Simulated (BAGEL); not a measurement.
# C5H6 (pent-3-en-1-yne) at HF/aug-cc-pVDZ (density fitting with svp-jkfit)

What is the energy difference between two shapes of C5H6 (pent-3-en-1-yne) at HF/aug-cc-pVDZ (density fitting with svp-jkfit)? 

Program for the calculation: BAGEL 1.2.2.

4 further runs of the same task are left out: 1 that didn't finish, 3 set aside as unsound or not needed.

## (1) The system as given

C5H6 has 11 atoms, charge 0, and is taken as a singlet. As SMILES, `C#C/C=C/C`. Geometry: relaxed at PBE0-D4/def2-TZVP.

Bond lengths: C1–C2 1.204 Å, C2–C3 1.417 Å, C3–C4 1.335 Å, C4–C5 1.485 Å, C1–H6 1.064 Å, C3–H7 1.088 Å, C4–H8 1.087 Å, C5–H9 1.091 Å, C5–H10 1.095 Å, C5–H11 1.095 Å. Some angles: C1–C2–C3 178.4°, C2–C3–C4 124.1°, C3–C4–C5 124.4°, C2–C1–H6 179.5°, C2–C3–H7 116.4°, C4–C3–H7 119.5°, C3–C4–H8 118.4°, C5–C4–H8 117.2°, C4–C5–H9 111.7°, C4–C5–H10 110.9°.

## (2) Energy and gradient at HF/aug-cc-pVDZ (density fitting with svp-jkfit)

The input, input.json:

```json
{ "bagel" : [

{
  "title" : "molecule",
  "basis" : "aug-cc-pvdz.json",
  "df_basis" : "svp-jkfit",
  "angstrom" : true,
  "finite_nucleus" : true,
  "geometry" : [
    { "atom" : "C", "xyz" : [      -1.516600,       1.700600,       2.003600 ] },
    { "atom" : "C", "xyz" : [      -0.739100,       1.143700,       1.272900 ] },
    { "atom" : "C", "xyz" : [       0.204200,       0.511000,       0.426200 ] },
    { "atom" : "C", "xyz" : [      -0.092900,      -0.483100,      -0.413900 ] },
    { "atom" : "C", "xyz" : [       0.889700,      -1.151100,      -1.304600 ] },
    { "atom" : "H", "xyz" : [      -2.210500,       2.187700,       2.646400 ] },
    { "atom" : "H", "xyz" : [       1.227200,       0.877200,       0.483800 ] },
    { "atom" : "H", "xyz" : [      -1.121000,      -0.834000,      -0.456000 ] },
    { "atom" : "H", "xyz" : [       1.889700,      -0.729500,      -1.189400 ] },
    { "atom" : "H", "xyz" : [       0.593600,      -1.055200,      -2.354300 ] },
    { "atom" : "H", "xyz" : [       0.941200,      -2.224300,      -1.094000 ] }
  ]
},

{
  "title" : "force",
  "method" : [
    {
      "title" : "hf",
      "thresh" : 1.0e-5
    }
  ]
}

]}
```

The basis set aug-cc-pVDZ is read from a file made from the Basis Set Exchange's data (not shown).

Started as:

```sh
$ BAGEL_NUM_THREADS=1 BAGEL input.json > input.out
```

What it wrote:

```text
* using 1 threads per process

  ===============================================================
  ===============================================================

  *** Geometry ***

  { "atom" : "C", "xyz" : [     -2.865959,      3.213668,      3.786255 ] },
  { "atom" : "C", "xyz" : [     -1.396697,      2.161280,      2.405432 ] },
  { "atom" : "C", "xyz" : [      0.385882,      0.965650,      0.805401 ] },
  { "atom" : "C", "xyz" : [     -0.175556,     -0.912927,     -0.782158 ] },
  { "atom" : "C", "xyz" : [      1.681289,     -2.175264,     -2.465337 ] },
  { "atom" : "H", "xyz" : [     -4.177240,      4.134154,      5.000971 ] },
  { "atom" : "H", "xyz" : [      2.319072,      1.657668,      0.914249 ] },
  { "atom" : "H", "xyz" : [     -2.118383,     -1.576032,     -0.861715 ] },
  { "atom" : "H", "xyz" : [      3.571015,     -1.378555,     -2.247640 ] },
  { "atom" : "H", "xyz" : [      1.121741,     -1.994039,     -4.448982 ] },
  { "atom" : "H", "xyz" : [      1.778610,     -4.203318,     -2.067360 ] },

  Number of auxiliary basis functions:      483

  Since a DF basis is specified, we compute 2- and 3-index integrals:
    o Being stored without compression. Storage requirement is 0.110 GB

  Number of basis functions:      169
  Number of electrons      :       36

    * METHOD: MOLECULE                             0.41

  The gradients will be computed analytically.

  *** RHF ***

  === Nuclear Repulsion ===
   138.7451278425

      * DIIS with orbital gradients will be used.

  === RHF iteration (aug-cc-pvdz.json) ===
      0       -192.51004882          0.01332867           0.12
      1       -192.73176227          0.00677684           0.11
      2       -192.76720941          0.00141960           0.11
      3       -192.76960965          0.00060263           0.11
      4       -192.77004162          0.00013170           0.11
      5       -192.77005694          0.00005025           0.11
      6       -192.77005996          0.00001835           0.11
      7       -192.77006051          0.00000509           0.11
    * SCF iteration converged.

    * Permanent dipole moment:
           (   -0.157050,     0.315709,     0.336305) a.u.

  * Nuclear energy gradient

    o Atom   0
        x         -0.0103636845
        y          0.0075621702
        z          0.0098823275
    o Atom   1
        x          0.0248040262
        y         -0.0167128524
        z         -0.0223422631
    o Atom   2
        x         -0.0154541664
        y          0.0120313023
        z          0.0154229128
    o Atom   3
        x          0.0068298094
        y         -0.0085740805
        z         -0.0098074980
    o Atom   4
        x         -0.0069960108
        y          0.0060327871
        z          0.0075125546
    o Atom   5
        x         -0.0015856035
        y          0.0010350266
        z          0.0013803000
    o Atom   6
        x          0.0037951759
        y          0.0010513935
        z         -0.0000725669
    o Atom   7
        x         -0.0025256263
        y         -0.0005785641
        z          0.0001521755
    o Atom   8
        x          0.0015338016
        y          0.0006760888
        z          0.0001925167
    o Atom   9
        x         -0.0001970770
        y         -0.0006482117
        z         -0.0018205091
    o Atom  10
        x          0.0001593555
        y         -0.0018750597
        z         -0.0004999501
  * Gradient computed with                              5.63

    * METHOD: FORCE                                6.88

  ===============================================================
```

Wall time 7.5 s (1 thread of Arm Neoverse V1, shared host); peak memory 0.37 GiB.

## (3) The distorted shape

The input, hf.json:

```json
{ "bagel": [

{
  "title": "molecule",
  "basis": "aug-cc-pvdz.json",
  "df_basis": "svp-jkfit",
  "angstrom": true,
  "finite_nucleus": true,
  "geometry": [
    { "atom": "C", "xyz": [      -1.602275,       1.480066,       2.101343 ] },
    { "atom": "C", "xyz": [      -0.711457,       1.114384,       1.342822 ] },
    { "atom": "C", "xyz": [       0.314899,       0.490442,       0.428159 ] },
    { "atom": "C", "xyz": [      -0.177741,      -0.476309,      -0.410856 ] },
    { "atom": "C", "xyz": [       0.737722,      -1.298120,      -1.177353 ] },
    { "atom": "H", "xyz": [      -2.142776,       2.288778,       2.652883 ] },
    { "atom": "H", "xyz": [       1.375827,       0.988882,       0.625725 ] },
    { "atom": "H", "xyz": [      -1.081397,      -0.885554,      -0.406455 ] },
    { "atom": "H", "xyz": [       1.746082,      -0.720413,      -1.149387 ] },
    { "atom": "H", "xyz": [       0.521280,      -0.988663,      -2.319316 ] },
    { "atom": "H", "xyz": [       0.967175,      -2.160199,      -1.172659 ] }
  ]
},

{
  "title": "force",
  "method": [
    { "title": "hf", "thresh": 1.0e-5 }
  ]
}

]}
```

The basis set aug-cc-pVDZ is read from a file made from the Basis Set Exchange's data (not shown).

Started as:

```sh
$ BAGEL_NUM_THREADS=1 BAGEL hf.json > hf.out
```

What it wrote:

```text
* using 1 threads per process

  ===============================================================
  ===============================================================

  *** Geometry ***

  { "atom" : "C", "xyz" : [     -3.027861,      2.796919,      3.970963 ] },
  { "atom" : "C", "xyz" : [     -1.344459,      2.105881,      2.537566 ] },
  { "atom" : "C", "xyz" : [      0.595073,      0.926801,      0.809103 ] },
  { "atom" : "C", "xyz" : [     -0.335882,     -0.900094,     -0.776405 ] },
  { "atom" : "C", "xyz" : [      1.394093,     -2.453091,     -2.224875 ] },
  { "atom" : "H", "xyz" : [     -4.049260,      4.325164,      5.013222 ] },
  { "atom" : "H", "xyz" : [      2.599936,      1.868716,      1.182449 ] },
  { "atom" : "H", "xyz" : [     -2.043544,     -1.673455,     -0.768089 ] },
  { "atom" : "H", "xyz" : [      3.299617,     -1.361383,     -2.172027 ] },
  { "atom" : "H", "xyz" : [      0.985076,     -1.868302,     -4.382872 ] },
  { "atom" : "H", "xyz" : [      1.827696,     -4.082184,     -2.216004 ] },

  Number of auxiliary basis functions:      483

  Since a DF basis is specified, we compute 2- and 3-index integrals:
    o Being stored without compression. Storage requirement is 0.110 GB

  Number of basis functions:      169
  Number of electrons      :       36

    * METHOD: MOLECULE                             0.41

  The gradients will be computed analytically.

  *** RHF ***

  === Nuclear Repulsion ===
   137.7928360290

      * DIIS with orbital gradients will be used.

  === RHF iteration (aug-cc-pvdz.json) ===
      0       -192.36848673          0.01449880           0.12
      1       -192.60404648          0.00823526           0.11
      2       -192.65334991          0.00153302           0.11
      3       -192.65652682          0.00061644           0.12
      4       -192.65693734          0.00011698           0.11
      5       -192.65696450          0.00006779           0.11
      6       -192.65697062          0.00003763           0.11
      7       -192.65697395          0.00001429           0.11
      8       -192.65697475          0.00000689           0.11
    * SCF iteration converged.

    * Permanent dipole moment:
           (   -0.334258,     0.229527,     0.407355) a.u.

  * Nuclear energy gradient

    o Atom   0
        x         -0.0300457315
        y         -0.0333128842
        z          0.0150360137
    o Atom   1
        x          0.0131589257
        y          0.0053702159
        z         -0.0063044590
    o Atom   2
        x          0.0378205227
        y         -0.0211043949
        z         -0.0240090765
    o Atom   3
        x         -0.1116440299
        y         -0.0259852153
        z         -0.0575242431
    o Atom   4
        x         -0.0259980903
        y         -0.3066300569
        z          0.1148939877
    o Atom   5
        x         -0.0094276024
        y          0.0364464778
        z          0.0140930253
    o Atom   6
        x          0.0482504436
        y          0.0393671511
        z          0.0242599117
    o Atom   7
        x          0.0905479445
        y          0.0090006522
        z         -0.0122250013
    o Atom   8
        x          0.0246870247
        y          0.0253117200
        z         -0.0052782710
    o Atom   9
        x         -0.0012747777
        y          0.0257320620
        z         -0.0410194834
    o Atom  10
        x         -0.0360746295
        y          0.2458042722
        z         -0.0219224041
  * Gradient computed with                              5.63

    * METHOD: FORCE                                6.98

  ===============================================================
```

Wall time 7.8 s (1 thread of Arm Neoverse V1, shared host); peak memory 0.37 GiB.

## (4) Summary of results

At HF/aug-cc-pVDZ (density fitting with svp-jkfit):

| quantity | value |
| --- | --- |
| first shape: total energy | -192.77006 Eh |
| first shape: dipole moment | 1.24 D |
| first shape: largest force on an atom | 1.920 eV/Å |
| distorted shape: total energy | -192.65697 Eh |
| distorted shape: dipole moment | 1.46 D |
| distorted shape: largest force on an atom | 16.891 eV/Å |
| energy change with the atoms displaced | 3.077 eV |

**Reading.** With the atoms displaced the energy rises by 3.08 eV (297 kJ/mol). The first shape isn't relaxed at this level, so the change isn't measured from a minimum. The largest force (first shape) is 1.92 eV/Å: the shape isn't a stationary point for this species at this level.
